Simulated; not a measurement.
Born–Oppenheimer molecular dynamics of BH$_{3}$O (5 atoms, charge 0, multiplicity 1). It starts from a relaxed structure.

These are results of RKS PBE0-D4/def2-TZVP, not measurements.

* ensemble: NVT, Nosé–Hoover chain
* time step: 0.25 fs
* steps asked: 100
* set temperature: 1000 K
* thermostat: time constant 20 fs, chain length 1
* seed: 896536

Frames 0.5 fs apart, positions in Å, forces in eV/Å.

Velocities at 15.0 fs (Å/ps):

```
B -1.92 10.50 0.20
H 9.10 -37.06 -4.91
O 1.63 -1.36 0.16
H 0.92 -13.14 -2.09
H -15.38 -40.71 2.41
```

```xyz
5
Properties=species:S:1:pos:R:3:forces:R:3 time_fs=15.0 energy_less_start_eV=0.188 T=653
B -0.060 -0.067 -0.066 2.27 -0.64 0.00
H 0.127 -0.179 1.118 -0.13 0.07 -0.08
O 0.946 -0.377 -0.947 1.93 -0.08 1.49
H 1.867 -0.555 -0.527 -2.67 0.30 -0.96
H -1.006 0.325 -0.570 -1.39 0.35 -0.46
5
Properties=species:S:1:pos:R:3:forces:R:3 time_fs=15.5 energy_less_start_eV=0.181 T=683
B -0.061 -0.062 -0.066 2.37 -0.88 -0.01
H 0.131 -0.198 1.116 -0.16 0.15 -0.07
O 0.947 -0.378 -0.946 1.77 0.00 1.45
H 1.864 -0.561 -0.529 -2.58 0.31 -0.90
H -1.016 0.304 -0.569 -1.40 0.41 -0.47
5
Properties=species:S:1:pos:R:3:forces:R:3 time_fs=16.0 energy_less_start_eV=0.155 T=763
B -0.061 -0.057 -0.066 2.34 -1.07 -0.08
H 0.135 -0.216 1.113 -0.18 0.24 -0.07
O 0.948 -0.378 -0.946 1.39 0.12 1.32
H 1.855 -0.567 -0.533 -2.27 0.29 -0.75
H -1.028 0.285 -0.570 -1.28 0.42 -0.41
5
Properties=species:S:1:pos:R:3:forces:R:3 time_fs=16.5 energy_less_start_eV=0.120 T=869
B -0.061 -0.052 -0.066 2.17 -1.22 -0.21
H 0.139 -0.234 1.110 -0.19 0.32 -0.07
O 0.950 -0.379 -0.945 0.79 0.29 1.08
H 1.841 -0.572 -0.539 -1.72 0.20 -0.50
H -1.044 0.267 -0.571 -1.05 0.41 -0.31
5
Properties=species:S:1:pos:R:3:forces:R:3 time_fs=17.0 energy_less_start_eV=0.093 T=956
B -0.060 -0.047 -0.066 1.90 -1.34 -0.37
H 0.142 -0.252 1.107 -0.20 0.40 -0.06
O 0.952 -0.380 -0.945 -0.05 0.52 0.73
H 1.822 -0.576 -0.547 -0.92 0.05 -0.14
H -1.063 0.249 -0.573 -0.73 0.37 -0.16
5
Properties=species:S:1:pos:R:3:forces:R:3 time_fs=17.5 energy_less_start_eV=0.091 T=978
B -0.059 -0.043 -0.066 1.56 -1.45 -0.55
H 0.145 -0.268 1.103 -0.21 0.47 -0.05
O 0.953 -0.380 -0.944 -1.11 0.81 0.27
H 1.801 -0.580 -0.555 0.12 -0.17 0.32
H -1.084 0.232 -0.576 -0.36 0.34 0.01
5
Properties=species:S:1:pos:R:3:forces:R:3 time_fs=18.0 energy_less_start_eV=0.125 T=909
B -0.057 -0.039 -0.066 1.18 -1.56 -0.73
H 0.147 -0.284 1.100 -0.21 0.54 -0.04
O 0.955 -0.381 -0.943 -2.29 1.15 -0.25
H 1.780 -0.585 -0.562 1.29 -0.44 0.85
H -1.105 0.216 -0.579 0.03 0.31 0.17
5
Properties=species:S:1:pos:R:3:forces:R:3 time_fs=18.5 energy_less_start_eV=0.187 T=768
B -0.055 -0.035 -0.066 0.80 -1.66 -0.88
H 0.149 -0.298 1.096 -0.21 0.60 -0.03
O 0.956 -0.381 -0.942 -3.38 1.49 -0.77
H 1.762 -0.591 -0.567 2.38 -0.72 1.35
H -1.127 0.201 -0.581 0.41 0.30 0.33
5
Properties=species:S:1:pos:R:3:forces:R:3 time_fs=19.0 energy_less_start_eV=0.251 T=618
B -0.053 -0.031 -0.067 0.44 -1.76 -0.99
H 0.150 -0.311 1.093 -0.20 0.65 -0.01
O 0.956 -0.381 -0.941 -4.07 1.75 -1.13
H 1.750 -0.599 -0.569 3.09 -0.93 1.68
H -1.148 0.185 -0.582 0.75 0.30 0.45
5
Properties=species:S:1:pos:R:3:forces:R:3 time_fs=19.5 energy_less_start_eV=0.289 T=531
B -0.051 -0.028 -0.068 0.10 -1.86 -1.05
H 0.151 -0.323 1.089 -0.20 0.70 0.01
O 0.956 -0.381 -0.940 -4.14 1.83 -1.24
H 1.744 -0.609 -0.567 3.19 -0.98 1.73
H -1.168 0.171 -0.583 1.04 0.31 0.55
5
Properties=species:S:1:pos:R:3:forces:R:3 time_fs=20.0 energy_less_start_eV=0.295 T=527
B -0.049 -0.025 -0.069 -0.19 -1.95 -1.06
H 0.152 -0.333 1.085 -0.20 0.74 0.03
O 0.956 -0.380 -0.940 -3.54 1.72 -1.07
H 1.746 -0.622 -0.561 2.65 -0.84 1.48
H -1.185 0.157 -0.582 1.28 0.34 0.61
5
Properties=species:S:1:pos:R:3:forces:R:3 time_fs=20.5 energy_less_start_eV=0.284 T=566
B -0.046 -0.023 -0.070 -0.44 -2.03 -1.02
H 0.152 -0.342 1.081 -0.19 0.77 0.06
O 0.955 -0.380 -0.940 -2.47 1.42 -0.69
H 1.755 -0.636 -0.551 1.64 -0.54 1.01
H -1.199 0.144 -0.579 1.46 0.38 0.65
```

Of the whole run (25 fs, mean temperature of the second half 645 K): The conserved energy stayed within 0.25 meV per atom of its start (net change 0.14 meV per atom), so the integration is sound. The mean temperature of the second half is 36 % below the set value. A run of 0.025 ps of so small a system gives no equilibrium averages.

Time of the run: 99 s on 1 thread of Arm Neoverse V1 (shared host), peak memory 0.1 GiB.
